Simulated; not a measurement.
# CHB (singlet): from Hartree-Fock to the top rungs at scale of all distances = 1.782, 6-31G

An exercise on one series of results from a longer session: the logs are not shown, and one member is left open.

Program: an electronic-structure code, Gaussian basis. Level of theory: 6-31G, core rule «outside noble gas», up to 2 orbitals frozen. These are calculated values, not measurements.

To be run: UHF; CCSD(T) on RHF; CCSD(T) on UHF; BCCD(T) on RHF; CISD; CCSDT(Q) on RHF; CCSDT(Q) on UHF; CISDTQ; CCSDTQ on RHF; CCSDTQ on UHF; CASSCF and MRCISD+Q, 2 electrons in 2 orbitals; CASSCF and NEVPT2, 2 electrons in 2 orbitals; CASSCF and MRCISD+Q, 8 electrons in 9 orbitals; CASSCF and NEVPT2, 8 electrons in 9 orbitals; Full CI; Full CI in the symmetry of the determinant.

18 further runs of the same task are left out: 2 for a mislabelled method, 1 for a known fault of the program, 14 that didn't finish, 1 set aside as unsound or not needed.

### The system

The geometry derives from a PBE0/def2-TZVP stationary point (not a proven minimum). All distances are scaled together.

3 atoms, charge 0, spin multiplicity 1.

Atoms are counted from 1 here; the program's logs count them from 0.

No contacts short enough for the rule that draws bonds.

Coordinates:

```
B     0.00000    0.00000    0.17049
C     0.00000    0.00000   -2.43864
H     0.00000    0.00000    2.26815
```

Set-up of the first run:

in.yaml reads:

```yaml
crystal:
  periodic: [false, false, false]
  atoms:
    - {symbol: B, position_ang: [0.000000, 0.000000, 0.170490]}
    - {symbol: C, position_ang: [0.000000, 0.000000, -2.438637]}
    - {symbol: H, position_ang: [0.000000, 0.000000, 2.268147]}
basis:
  gaussian: {orbitals: 6-31G}
magnetization: {spin_polarized: true, initial_magnetization: 0}
hamiltonian: {xc: hf}
output: {orbitals: {seedname: orbitals}}
```

The run is started by

```bash
$ dft run in.yaml --threads 1 --pin off --events-out ev --progress --plain --max-ram 2393MiB
```

Among the steps run: UHF; CCSD(T) on RHF; CCSD(T) on UHF; BCCD(T) on RHF; CISD; CCSDT(Q) on RHF; CCSDT(Q) on UHF; CISDTQ; CCSDTQ on RHF; CCSDTQ on UHF; CASSCF and MRCISD+Q, 2 electrons in 2 orbitals; CASSCF and NEVPT2, 2 electrons in 2 orbitals; CASSCF and MRCISD+Q, 8 electrons in 9 orbitals; CASSCF and NEVPT2, 8 electrons in 9 orbitals; Full CI; Full CI in the symmetry of the determinant.

One table of the session follows, with a row left open; its other results are not shown here.

It belongs to the step «Misses and costs». 

```
          method  from FCI (kcal/mol)
             RHF              +117.75
            RMP2               +58.80
            CISD               +30.15
           RCCSD               +16.47
        RCCSD(T)               +11.23
         BCCD(T)               +12.47
          RCCSDT                +3.07
          CISDTQ                    ?
       RCCSDT(Q)                -7.31
         RCCSDTQ                +0.74
  CASSCF valence               +22.77
  NEVPT2 valence                +7.49
  MRCISD valence                +0.73
MRCISD+Q valence                +0.24
             FCI                    0
```

Q: Estimate the row for CISDTQ from the others.

As computed: from FCI (kcal/mol): +5.21. In the column «from FCI (kcal/mol)» it lies between RCCSDT (+3.07) and NEVPT2 valence (+7.49).

Left out of the table: CASSCF pair, NEVPT2 pair, MRCISD pair, MRCISD+Q pair (the active space lost an orbital or holds another state than full CI finds).

To keep in mind: Left out of the table: UHF, UMP2, UCCSD, UCCSD(T), UCCSDT, UCCSDT(Q), UCCSDTQ (another determinant or state than the rows shown). The program flags RCCSD(T), BCCD(T), RCCSDT(Q), RCCSDTQ as in doubt, so those rows may rest on another solution; read them beside their warnings. RCCSDT(Q) falls below full CI, which methods that aren't variational can do. Warnings in the runs' records: large orbital response.

Cost: 16 timed runs behind this (inputs of 3 atoms) needed 0.39 to 80 s of wall time each (median 5.6 s), on one thread of Arm Neoverse V1. Of these: BCCD(T)/6-31G, 0.84 s; CCSD(T)/6-31G (2 runs), 0.88 to 9.5 s each; CCSDT(Q)/6-31G (2 runs), 1.5 to 14 s each; CCSDTQ/6-31G (2 runs), 36 to 80 s each. Each time covers all that its run computed. The hosts were shared, so the times are rough. The program was a development build.
